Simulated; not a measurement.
Input: A basis named .json is the Basis Set Exchange file of that set.

Input:
```yaml
crystal:
  periodic: [false, false, false]
  atoms:
    - {symbol: C, position_ang: [-0.11694774, 1.03088931, -0.00007554]}
    - {symbol: C, position_ang: [1.22198947, 1.09440150, 0.02281699]}
    - {symbol: Cl, position_ang: [-0.60067191, -0.88892025, -0.01186726]}
    - {symbol: H, position_ang: [1.92742678, 0.26300953, 0.03327278]}
    - {symbol: H, position_ang: [1.65374524, 2.09688986, 0.03202189]}
basis:
  gaussian:
    orbitals: cc-pV_T+d_Z.json
hamiltonian:
  xc: pbe
total_charge: -1
magnetization: {spin_polarized: false}
correlation: {method: rpa, electrons: outside_noble_gas}
```

What final total energy does it print?

-537.19420 Eh (RPA@PBE/cc-pV(T+d)Z). The basis has 127 functions.
